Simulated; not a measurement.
Results of RPBE (PAW) for rock-salt MgSe.

Numerical settings: plane-wave cutoff 520 eV, 10×10×10 k mesh, Fermi–Dirac smearing 0.01 eV, scalar-relativistic PAW data made under PBE.

The cell has the measured lattice: a = b = c = 5.460 Å, α = β = γ = 90.00°.

**Question.** Give the computed band gap, smallest direct gap on the k points sampled and width of the whole s-p valence band.

**Answer.** 
- band gap: 1.95 eV (indirect)
- smallest direct gap on the k points sampled: 2.73 eV
- width of the whole s-p valence band: 12.89 eV

Note: cell and atoms aren't relaxed at this level (pressure 3.6 GPa).

Spin–orbit coupling is not included.

The computed numbers hold no vibrational or temperature effects.

Cost on a shared machine: roughly 8 core-seconds.

The program is an electronic-structure code.
